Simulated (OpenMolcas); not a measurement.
# A workflow on N2O (nitrous oxide), part 2 of 3

OpenMolcas 26.06. Earlier steps stand in the parts before.

### Step 5. The energy along one coordinate at SC-NEVPT2(2,2)/ANO-RCC-VDZP (DKH2, pt2 variant SC-NEVPT2) (run 4)

The input, step4.inp:

```
>>> EXPORT MOLCAS_PRINT=2
>>> COPY $CurrDir/step2.RasOrb $Project.RasOrb
>>> ForEach K in (1, 2, 3, 4, 5, 6, 7, 8, 9)

&gateway
 coord=$CurrDir/point$K.xyz
 basis=ANO-RCC-VDZP
 group=NoSym

&seward

&rasscf
 fileorb=$Project.RasOrb
 spin=1
 nactel=2 0 0
 inactive=10
 ras2=2
 orblisting=Nothing
 orbappear=Compact

&caspt2
 sc-nevpt2
 frozen=3
>>> EndDo
```

Started as:

```console
$ export MOLCAS_MEM=1860
$ pymolcas step4.inp > step4.log
```

The log of the run:

```text
--- Start Module: gateway ---

                                              &GATEWAY

                       available to each process: 1.9 GB of memory, 1 thread

++    Symmetry information:
      ---------------------

                    Character Table for C1

                             E
                    a        1  x, y, xy, Rz, z, xz, Ry, yz, Rx, I
--

++    Basis set information:
      ----------------------

      Basis set label: N.ANO-RCC...3S2P1D.

      Electronic valence basis set:
      ------------------
      Associated Effective Charge   7.000000 au
      Associated Actual Charge      7.000000 au
      Nuclear Model: Point charge

      Shell  nPrim  nBasis  Cartesian Spherical Contaminant
         s      14       3        X
         p       9       2        X
         d       4       1                 X

      Basis set label: O.ANO-RCC...3S2P1D.

      Electronic valence basis set:
      ------------------
      Associated Effective Charge   8.000000 au
      Associated Actual Charge      8.000000 au
      Nuclear Model: Point charge

      Shell  nPrim  nBasis  Cartesian Spherical Contaminant
         s      14       3        X
         p       9       2        X
         d       4       1                 X
--

++    Molecular structure info:
      -------------------------

                    ************************************************
                    **** Cartesian Coordinates / bohr, angstrom ****
                    ************************************************

     Center  Label                x              y              z                     x              y              z
        1      N1              -0.871530       1.705431      -0.285976             -0.461194       0.902475      -0.151332
        2      N2              -0.015874       0.031180      -0.005291             -0.008400       0.016500      -0.002800
        3      O3               0.982847      -1.923363       0.322576              0.520100      -1.017800       0.170700

                    ***************************************
                    *    InterNuclear Distances / bohr    *
                    ***************************************

               1 N1            2 N2            3 O3
    1 N1       0.000000
    2 N2       1.901064        0.000000
    3 O3       4.120339        2.219275        0.000000

                    *******************************************
                    *    InterNuclear Distances / angstrom    *
                    *******************************************

               1 N1            2 N2            3 O3
    1 N1       0.000000
    2 N2       1.006000        0.000000
    3 O3       2.180390        1.174390        0.000000

                    **************************************
                    *    Valence Bond Angles / degree    *
                    **************************************
                          Atom centers                 Phi
                      1 N1       2 N2       3 O3       179.99
--

            Nuclear Potential Energy             64.59961792 au

--- Stop Module: gateway /rc=_RC_ALL_IS_WELL_ ---

--- Start Module: seward ---

                                              &SEWARD

                       available to each process: 1.9 GB of memory, 1 thread

               SEWARD will generate:
                  Multipole Moment integrals up to order  2
                  Kinetic Energy integrals
                  Nuclear Attraction integrals (point charge)
                  One-Electron Hamiltonian integrals
                  Velocity integrals
                  Relativistic Douglas-Kroll-Hess integrals:
                    - Parametrization         : EXP
                    - DKH order of Hamiltonian: 2
                    - DKH order of Properties : 0
                         - multipole moment operators
                         - electric potential operators
                         - contact operators
                  Orbital angular momentum around (  0.0749  -0.1465   0.0246 )
                  Velocity quadrupole around (  0.0749  -0.1465   0.0246 )
                  Atomic mean-field integrals
                  Two-Electron Repulsion integrals

                   Integrals are discarded if absolute value <: 1.00E-14
                   Integral cutoff threshold is set to       <: 1.00E-16

            Nuclear Potential Energy             64.59961792 au

      Basis set specifications :
      Symmetry species         a
      Basis functions           42

--- Stop Module: seward /rc=_RC_ALL_IS_WELL_ ---
--- Module seward spent 1 second ---

--- Start Module: rasscf ---

                                              &RASSCF

                       available to each process: 1.9 GB of memory, 1 thread

      Header of the ONEINT file:
      --------------------------

      OrdInt status: non-squared

      Cartesian coordinates in angstrom:
      -----------------------------------------------------
      No.  Label        X            Y            Z
      -----------------------------------------------------
       1   N1        -0.46119400   0.90247500  -0.15133200
       2   N2        -0.00840000   0.01650000  -0.00280000
       3   O3         0.52010000  -1.01780000   0.17070000
      -----------------------------------------------------
      Nuclear repulsion energy =   64.59961792

++    Wave function specifications:
      -----------------------------

[... 86 lines left out ...]
      energy=    -183.864151
[... 15 lines left out ...]
      RASSCF energy for state  1                   -183.86415109
[... 90 lines left out ...]
      Natural orbitals for root   1 are written to the RASORB.1 file
[... 92 lines left out ...]
  FINAL PC-NEVPT2 RESULT:
[... 15 lines left out ...]
      Reference energy:        -183.8641510908
[... 238 lines left out ...]
                                         RASSCF iterations: Energy and convergence statistics
[... 22 lines left out ...]
      conf/sym  11     Coeff  Weight
[... 24 lines left out ...]
      Final state energy(ies):
[... 81 lines left out ...]
      Spin density orbitals for root   1 are written to the SPDORB.1 file
[... 93 lines left out ...]
      Reference energy:        -183.8896474597
[... 16 lines left out ...]
      Total energy:            -184.3860597984
[... 245 lines left out ...]
      Convergence after 23 iterations
[... 16 lines left out ...]
      Natural orbitals and occupation numbers for root  1
[... 23 lines left out ...]
::    RASSCF root number  1 Total energy:   -183.85349234
[... 90 lines left out ...]
 ###    WARNING: User changed nr of frozen orbitals.                         ###
[... 84 lines left out ...]
      Total energy:            -184.3771375679
[... 15 lines left out ...]
      Reference weight:           0.83965
[... 251 lines left out ...]
      Note: transformation to natural orbitals
[... 12 lines left out ...]
      *                                                    Final results                                                     *
[... 20 lines left out ...]
      Von Neumann Entropy (Root   1) =  0.46667
[... 136 lines left out ...]
      Imaginary shift                            0.00
[... 40 lines left out ...]
      Reference weight:           0.82416
[... 27 lines left out ...]
::    SC-NEVPT2 Root  1     Total energy:   -184.30819041
[... 234 lines left out ...]
      printout of CI-coefficients larger than  0.05 for root  1
[... 12 lines left out ...]
++    Final optimization conditions:
[... 46 lines left out ...]
      Dipole Moment (debye):
[... 124 lines left out ...]
 Compute H0 matrices for state    1
[... 29 lines left out ...]
  FINAL SC-NEVPT2 RESULT:
[... 165 lines left out ...]
      Nuclear repulsion energy =   48.50931586
[... 90 lines left out ...]
      energy=    -183.664469
[... 15 lines left out ...]
      RASSCF energy for state  1                   -183.66446882
[... 90 lines left out ...]
      Natural orbitals for root   1 are written to the RASORB.1 file
[... 92 lines left out ...]
  FINAL PC-NEVPT2 RESULT:
[... 15 lines left out ...]
      Reference energy:        -183.6644688185
[... 232 lines left out ...]
                                         RASSCF iterations: Energy and convergence statistics
[... 22 lines left out ...]
      conf/sym  11     Coeff  Weight
[... 24 lines left out ...]
      Final state energy(ies):
[... 81 lines left out ...]
      Spin density orbitals for root   1 are written to the SPDORB.1 file
[... 92 lines left out ...]
      Reference energy:        -183.6587703357
[... 16 lines left out ...]
      Total energy:            -184.1016014382
[... 239 lines left out ...]
      Convergence after 11 iterations
[... 16 lines left out ...]
      Natural orbitals and occupation numbers for root  1
[... 23 lines left out ...]
::    RASSCF root number  1 Total energy:   -183.65751804
[... 89 lines left out ...]
 ###    WARNING: User changed nr of frozen orbitals.                         ###
[... 84 lines left out ...]
      Total energy:            -184.0941623360
[... 15 lines left out ...]
      Reference weight:           0.87050
[... 245 lines left out ...]
      Note: transformation to natural orbitals
[... 12 lines left out ...]
      *                                                    Final results                                                     *
[... 20 lines left out ...]
      Von Neumann Entropy (Root   1) =  0.99956
[... 17 lines left out ...]
      Total            charge=   -0.000000
--

      Expectation values of various properties for root number:  1
      -----------------------------------------------------------

++    Molecular properties:
      ---------------------

      Charge (e):
                      =   -0.0000
      Dipole Moment (debye):
      Origin of the operator (angstrom)=   -0.2969    0.5808   -0.0974
                   X= -1.6991E-01               Y=  3.3252E-01               Z= -5.5782E-02           Total=  3.7756E-01
      Quadrupole Moment (debye*angstrom):
      Origin of the operator (angstrom)=   -0.2969    0.5808   -0.0974
                  XX= -1.6607E+01              XY= -1.8413E-01              XZ= -2.7327E-01              YY= -1.6461E+01
                  YZ= -1.8105E-01              ZZ= -1.6584E+01
      In traceless form (debye*angstrom)
                  XX= -8.4208E-02              XY= -2.7619E-01              XZ= -4.0990E-01              YY=  1.3463E-01
                  YZ= -2.7157E-01              ZZ= -5.0418E-02
--

      LoProp population analysis for root number:  1
      -----------------------------------------------

++    LoProp analysis:
      ----------------

++    Static properties:
      ------------------

      LoProp Charges per center

                   N1       N2       O3
      Nuclear      7.0000   7.0000   8.0000
      Electronic  -7.0009  -6.8309  -8.1682

      Total       -0.0009   0.1691  -0.1682
--

      Natural Bond Order analysis for root number:  1

++    Natural Bond Order analysis
      ---------------------------
      Based on LoProp computed density
      -------------------------------------------------------------------------------------
      Atom A       Atom B       Bond Order
      -------------------------------------------------------------------------------------
      NBO located      1.000 non-bonded electrons on atom N1
      NBO located      1.000 non-bonded electrons on atom N1
      NBO located      0.997 non-bonded electrons on atom N2
      NBO located      0.998 non-bonded electrons on atom O3
      The remaining    7.380 electrons are to be considered as diffuse
--

--

      Average orbitals are written to the RASORB file
      Natural orbitals for root   1 are written to the RASORB.1 file
      Spin density orbitals for root   1 are written to the SPDORB.1 file

--- Stop Module: rasscf /rc=_RC_ALL_IS_WELL_ ---

--- Start Module: caspt2 ---

                                              &CASPT2

                       available to each process: 1.9 GB of memory, 1 thread

 ###############################################################################
 ###    WARNING: User changed nr of frozen orbitals.                         ###
 ###############################################################################

++    Wave function specifications:
      -----------------------------

      Number of closed shell electrons          14
      Number of electrons in active shells       2
      Max number of holes in RAS1 space          0
      Max number of electrons in RAS3 space      0
      Number of inactive orbitals                7
      Number of active orbitals                  2
      Number of secondary orbitals              30
      Spin quantum number                      0.0
      State symmetry                             1
      Number of CSFs                             3
      Number of CASSCF root(s) available         1
      NEVPT2 state passed to geometry opt.       1
      A file JOBMIX will be created
      This is a CASSCF or RASSCF reference function
--

++    Orbital specifications:
      -----------------------

      Symmetry species                           1
                                                 a
      Frozen orbitals                            3
      Inactive orbitals                          7
      Active orbitals                            2
      Secondary orbitals                        30
      Deleted orbitals                           0
      Number of basis functions                 42
--

++    NEVPT2 specifications:
      ----------------------

      Type of calculation                        SS-NEVPT2
      Internal contraction for energies          partially and strongly contracted
                                                 (PC-NEVPT2 and SC-NEVPT2)
      Denominator threshold for SC-NEVPT2        1.00E-09
      Fock operator                              state-specific
      0th-order Hamiltonian                      DYALL
      IPEA shift                                 0.00
      Real shift                                 0.00
      Imaginary shift                            0.00
      The input orbitals will be transformed to quasi-canonical
--

--------------------------------------------------------------------------------
 Estimated memory requirements:
  POLY3 :                   250070
  RHS:                      266065
  SIGMA :                   276040
  PRPCTL:                        0
 Available workspace:    232490058

++ NEVPT2 computation for group   1

********************************************************************************
 Multi-State initialization phase begins for group   1
--------------------------------------------------------------------------------
********************************************************************************
 Compute H0 matrices for state    1
--------------------------------------------------------------------------------
--------------------------------------------------------------------------------
 H0 matrices have been computed.

********************************************************************************
  NEVPT2 EQUATION SOLUTION
--------------------------------------------------------------------------------

  Total nr of NEVPT2 parameters:
   Before reduction:       41606
   After  reduction:       39102

 Variance of |WF0>:       1.5172061358
-----------------------------------------------------------------------------------------------------------------------------

  FINAL PC-NEVPT2 RESULT:

      Reference energy:        -183.6568934504
      E2 (Non-variational):      -0.4341129754
      E2 (Variational):          -0.4341129754
      Total energy:            -184.0910064258
      Residual norm:              0.0000000000
      Reference weight:           0.87116

      Contributions to the PC-NEVPT2 correlation energy
      Active & Virtual Only:         -0.0000057831
      One Inactive Excited:          -0.0875135443
      Two Inactive Excited:          -0.3465936481

  FINAL SC-NEVPT2 RESULT:

      Reference energy:        -183.6568934504
      E2 (Non-variational):      -0.4341093059
      E2 (Variational):          -0.4341093059
      Total energy:            -184.0910027563
      Residual norm:              0.0000000000
      Reference weight:           0.87116

      Contributions to the SC-NEVPT2 correlation energy
      Active & Virtual only:         -0.0000057847
      One Inactive Excited:          -0.0875100865
      Two Inactive Excited:          -0.3465934346

   (Skip denominator check etc. with SC-NEVPT2 wavefunction)

   (Skipping property calculation,
    use PROP keyword to activate)
--

  Total SC-NEVPT2 energies:
::    SC-NEVPT2 Root  1     Total energy:   -184.09100276

  A NEW JOBIPH FILE NAMED 'JOBMIX' IS PREPARED.
********************************************************************************
--- Stop Module: caspt2 /rc=_RC_ALL_IS_WELL_ ---

>>> END FOREACH

.##################.
.# Happy landing! #.
.##################.

    Timing: Wall=29.92 User=25.19 System=4.56
```

Wall time 30 s (1 thread of Arm Neoverse V2, shared host); peak memory 0.38 GiB.

The scan, from its lowest point:

| N2–N1 (Å) | energy (kJ/mol) |
| --- | --- |
| 1.006 | 145.8 |
| 1.118 | 0.0 |
| 1.230 | 24.1 |
| 1.398 | 204.4 |
| 1.621 | 514.5 |
| 1.901 | 691.3 |
| 2.236 | 746.8 |
| 2.684 | 766.5 |
| 3.355 | 774.7 |

(Part 2 of 3 ends here.)
